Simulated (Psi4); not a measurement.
# SiN2H5 (SMILES N[SiH]N) at UTPSS/def2-SVPD

What is the vertical ionisation energy of SiN2H5 at UTPSS/def2-SVPD? 

The calculation is run with Psi4 1.11.

## Step 1: The system as given

SiN2H5 has 8 atoms, charge 0, and is taken as a doublet. SMILES: `N[SiH]N`. The shape is that of a PBE0-D4/def2-TZVP optimisation. This is one conformer, not always the lowest.

Bond lengths: N1–Si2 1.713 Å, Si2–N3 1.720 Å, N1–H4 1.008 Å, N1–H5 1.005 Å, Si2–H6 1.504 Å, N3–H7 1.008 Å, N3–H8 1.008 Å. Angles: N1–Si2–N3 106.1°, N1–Si2–H6 117.2°, N3–Si2–H6 103.6°, Si2–N1–H4 122.2°, Si2–N1–H5 121.8°, Si2–N3–H7 120.2°, Si2–N3–H8 119.6°, H4–N1–H5 112.8°, H7–N3–H8 111.5°.

## Step 2: Energy and forces at UTPSS/def2-SVPD

Input file job.json:

```json
{
  "schema_name": "qcschema_input",
  "schema_version": 1,
  "molecule": {
    "schema_name": "qcschema_molecule",
    "schema_version": 2,
    "symbols": ["N", "Si", "N", "H", "H", "H", "H", "H"],
    "geometry": [-1.94074873, 1.17559862, -1.45187658, 0.99720848, 1.09585218, -0.09580911, 1.49193878, -1.98912572, 0.80332258, -3.43533312, 0.27306543, -0.68899415, -2.45021889, 2.54999643, -2.65846671, 1.3537998, 2.55887815, 2.31510348, 1.38101185, -3.39016867, -0.48225811, 2.7758187, -2.38199978, 2.15334292],
    "molecular_charge": 0,
    "molecular_multiplicity": 2,
    "fix_symmetry": "c1",
    "fix_com": true,
    "fix_orientation": true
  },
  "driver": "gradient",
  "model": {
    "method": "tpss",
    "basis": "def2-SVPD"
  },
  "keywords": {
    "reference": "uks",
    "puream": true,
    "e_convergence": 1e-09,
    "d_convergence": 1e-08,
    "scf_type": "pk",
    "dft_radial_points": 99,
    "dft_spherical_points": 590,
    "maxiter": 100
  }
}
```

The run is started by

```
psi4 --qcschema job.json -n 1 --memory 2200MB
```

stdout:

```text
[...]
  Running in c1 symmetry.
[...]
  Nuclear repulsion =  111.028710903504304
[...]
  Multiplicity = 2
[...]
  Nalpha       = 17
  Nbeta        = 16
[...]
    Number of basis functions: 104
[...]
   @UKS iter   1:  -401.34162391265920    8.22016e-02   1.06553e-02 ADIIS/DIIS
[...]
   @UKS iter  14:  -401.88239524139277   -2.78533e-12   3.43107e-09 DIIS
[...]
   @S^2 Observed:                7.522946948E-01
[...]
    Orbital Energies [Eh]
    ---------------------
    Alpha Occupied:
       1A    -65.682196     2A    -14.103180     3A    -14.095043
       4A     -5.118342     5A     -3.499063     6A     -3.497452
       7A     -3.495991     8A     -0.793700     9A     -0.770943
      10A     -0.484617    11A     -0.456542    12A     -0.448446
      13A     -0.373417    14A     -0.332797    15A     -0.265245
      16A     -0.227635    17A     -0.149515
    Alpha Virtual:
      18A      0.002601    19A      0.008610    20A      0.048974
      21A      0.064999    22A      0.073256    23A      0.080704
      24A      0.085007    25A      0.106908    26A      0.122227
[...]
  @UKS Final Energy:  -401.88239524139277
   => Energetics <=
    Nuclear Repulsion Energy =            111.0287109035043045
    One-Electron Energy =                -773.4211843749094442
    Two-Electron Energy =                 297.1756700546791308
    DFT Exchange-Correlation Energy =     -36.6655918246668264
    Empirical Dispersion Energy =           0.0000000000000000
    VV10 Nonlocal Energy =                  0.0000000000000000
    Total Energy =                       -401.8823952413927714
[...]
 Multipole Moments:
 ------------------------------------------------------------------------------------
     Multipole            Electronic (a.u.)      Nuclear  (a.u.)        Total (a.u.)
 ------------------------------------------------------------------------------------
 L = 1.  Multiply by 2.5417464519 to convert [e a0] to [Debye]
 Dipole X            :        -10.6653437           10.4443274           -0.2210163
 Dipole Y            :         -9.6422081            9.2570124           -0.3851957
 Dipole Z            :          5.2050650           -5.2424781           -0.0374131
 Magnitude           :                                                    0.4456721
[...]
  -Total Gradient:
     Atom            X                  Y                   Z
    ------   -----------------  -----------------  -----------------
       1        0.003781476677     0.001477815916     0.003291182744
       2       -0.013000086501    -0.014893858957    -0.000023849112
       3        0.002826268829     0.004815138002    -0.003793874013
       4        0.008495746879     0.004807762053    -0.002888554496
       5        0.003431462474    -0.006600113981     0.006309553773
       6       -0.000062834958    -0.000413291168    -0.001776067756
       7        0.000764628051     0.007760373840     0.005532973115
       8       -0.006222282616     0.003045825143    -0.006662533597
[...]
```

The result, in JSON:

```text
{
 "driver": "gradient",
 "model": {
  "method": "tpss",
  "basis": "def2-SVPD"
 },
 "success": true,
 "return_result": [0.0037814766772019115, 0.0014778159156067852, 0.003291182744431048, -0.013000086501462532, -0.014893858957406164, -2.3849111813731283e-05, 0.0028262688291452454, 0.004815138001687924, -0.003793874013331375, 0.008495746878988297, 0.004807762052971926, -0.00288855449582974, 0.0034314624736547783, -0.006600113981487937, 0.006309553772890886, -6.283495797448219e-05, -0.0004132911678474821, -0.0017760677563801175, 0.000764628051324337, 0.007760373840473678, 0.005532973114663248, -0.006222282616086372, 0.0030458251427201155, -0.006662533596994258],
 "properties": {
  "calcinfo_nbasis": 104,
  "calcinfo_nmo": 104,
  "calcinfo_nalpha": 17,
  "calcinfo_nbeta": 16,
  "calcinfo_natom": 8,
  "nuclear_repulsion_energy": 111.0287109035043,
  "return_energy": -401.88239524139277,
  "return_gradient": [0.0037814766772019115, 0.0014778159156067852, 0.003291182744431048, -0.013000086501462532, -0.014893858957406164, -2.3849111813731283e-05, 0.0028262688291452454, 0.004815138001687924, -0.003793874013331375, 0.008495746878988297, 0.004807762052971926, -0.00288855449582974, 0.0034314624736547783, -0.006600113981487937, 0.006309553772890886, -6.283495797448219e-05, -0.0004132911678474821, -0.0017760677563801175, 0.000764628051324337, 0.007760373840473678, 0.005532973114663248, -0.006222282616086372, 0.0030458251427201155, -0.006662533596994258],
  "scf_one_electron_energy": -773.4211843749094,
  "scf_two_electron_energy": 297.17567005467913,
  "scf_xc_energy": -36.665591824666826,
  "scf_dipole_moment": [-0.2210163129135747, -0.3851956714302993, -0.03741310697226119],
  "scf_total_energy": -401.88239524139277,
  "scf_total_gradient": [0.0037814766772019115, 0.0014778159156067852, 0.003291182744431048, -0.013000086501462532, -0.014893858957406164, -2.3849111813731283e-05, 0.0028262688291452454, 0.004815138001687924, -0.003793874013331375, 0.008495746878988297, 0.004807762052971926, -0.00288855449582974, 0.0034314624736547783, -0.006600113981487937, 0.006309553772890886, -6.283495797448219e-05, -0.0004132911678474821, -0.0017760677563801175, 0.000764628051324337, 0.007760373840473678, 0.005532973114663248, -0.006222282616086372, 0.0030458251427201155, -0.006662533596994258],
  "scf_iterations": 14
 }
}
```

Wall time 2.8 min (1 thread of Intel Xeon Platinum 8259CL at 2.50GHz (Skylake/Cascade Lake), shared host); peak memory 1.1 GiB.

## Step 3: The singlet cation: a single-point energy at TPSS/def2-SVPD

Input file job.in:

```
memory 2200 mb

molecule {
  1 1
  N
  Si 1 r2
  N 2 r3 1 a3
  H 1 r4 2 a4 3 d4
  H 1 r5 4 a5 2 d5
  H 2 r6 1 a6 5 d6
  H 3 r7 2 a7 6 d7
  H 3 r8 7 a8 2 d8

  r2 = 1.712841
  r3 = 1.72046
  a3 = 106.10273
  r4 = 1.008265
  a4 = 122.17987
  d4 = 43.63343
  r5 = 1.004655
  a5 = 112.76056
  d5 = -160.06737
  r6 = 1.504214
  a6 = 117.1628
  d6 = 86.90597
  r7 = 1.007932
  a7 = 120.16142
  d7 = -179.4117
  r8 = 1.007558
  a8 = 111.47268
  d8 = -147.47527
  symmetry c1
}

set {
  basis def2-SVPD
  puream true
  e_convergence 1e-09
  d_convergence 1e-08
  scf_type pk
  dft_radial_points 99
  dft_spherical_points 590
}

e_tot, wfn = energy("tpss", return_wfn=True)
oeprop(wfn, "DIPOLE", "MULLIKEN_CHARGES", "QUADRUPOLE")
```

The run is started by

```
psi4 job.in job.out -n 1
```

job.out:

```text
[...]
  Running in c1 symmetry.
[...]
  Nuclear repulsion =  111.028692667126492
[...]
  Multiplicity = 1
[...]
  Nalpha       = 16
  Nbeta        = 16
[...]
    Number of basis functions: 104
[...]
   @RKS iter   1:  -401.10959073805293    3.14235e-01   1.02344e-02 ADIIS/DIIS
[...]
   @RKS iter  13:  -401.61905509778632   -2.33058e-12   3.24407e-09 DIIS
[...]
    Orbital Energies [Eh]
    ---------------------
    Doubly Occupied:
       1A    -65.967783     2A    -14.353881     3A    -14.326628
       4A     -5.401157     5A     -3.784496     6A     -3.778543
       7A     -3.776973     8A     -1.027823     9A     -0.996531
      10A     -0.722365    11A     -0.685111    12A     -0.667893
      13A     -0.606525    14A     -0.573910    15A     -0.497401
      16A     -0.450205
[...]
  @RKS Final Energy:  -401.61905509778632
   => Energetics <=
    Nuclear Repulsion Energy =            111.0286926671264922
    One-Electron Energy =                -765.2329739661678332
    Two-Electron Energy =                 288.9358393268869349
    DFT Exchange-Correlation Energy =     -36.3506131256319236
    Empirical Dispersion Energy =           0.0000000000000000
    VV10 Nonlocal Energy =                  0.0000000000000000
    Total Energy =                       -401.6190550977863154
[...]
 Multipole Moments:
 ------------------------------------------------------------------------------------
     Multipole            Electronic (a.u.)      Nuclear  (a.u.)        Total (a.u.)
 ------------------------------------------------------------------------------------
 L = 1.  Multiply by 2.5417464519 to convert [e a0] to [Debye]
 Dipole X            :          1.1278662           -0.9253270            0.2025392
 Dipole Y            :          1.3125427           -1.1673223            0.1452203
 Dipole Z            :          0.8984067           -0.5978547            0.3005520
 Magnitude           :                                                    0.3904390
 L = 2.  Multiply by 1.3450342976 to convert [e a0^2] to [Debye ang]
 Quadrupole XX       :        -25.4162240            9.0135661          -16.4026579
 Quadrupole XY       :          5.9461045           -5.6895420            0.2565625
[...]
  Mulliken Charges: (a.u.)
   Center  Symbol    Alpha    Beta     Spin     Total
       1     N     3.52447  3.52447  0.00000 -0.04895
       2    SI     6.62548  6.62548  0.00000  0.74905
       3     N     3.49413  3.49413  0.00000  0.01174
       4     H     0.46793  0.46793  0.00000  0.06414
       5     H     0.48849  0.48849  0.00000  0.02303
       6     H     0.44821  0.44821  0.00000  0.10357
       7     H     0.46536  0.46536  0.00000  0.06928
       8     H     0.48593  0.48593  0.00000  0.02814
   Total alpha = 16.00000, Total beta = 16.00000, Total charge =  1.00000
[...]
```

Wall time 1.7 min (1 thread of Intel Xeon Platinum 8259CL at 2.50GHz (Skylake/Cascade Lake), shared host); peak memory 1.1 GiB.

## Step 4: Summary of results

At UTPSS/def2-SVPD:

```
                                          quantity          value
                      doublet SiN2H5: total energy  -401.88240 Eh
                     doublet SiN2H5: dipole moment         1.13 D
doublet SiN2H5: HOMO energy (highest over α and β)       -4.07 eV
 doublet SiN2H5: LUMO energy (lowest over α and β)       -2.23 eV
                              doublet SiN2H5: ⟨S²⟩          0.752
          doublet SiN2H5: largest force on an atom     1.017 eV/Å
                      singlet cation: total energy  -401.61906 Eh
                       singlet cation: HOMO energy      -12.25 eV
                       singlet cation: LUMO energy      -10.07 eV
                     singlet cation: HOMO–LUMO gap        2.18 eV
vertical ionisation energy (to the singlet cation)       7.166 eV
```

The vertical ionisation energy comes to 7.17 eV (691 kJ/mol). The largest force (doublet SiN2H5) is 1.02 eV/Å: the shape isn't a stationary point for this species at this level. Only the singlet of the ionised species was computed; a triplet could lie lower.
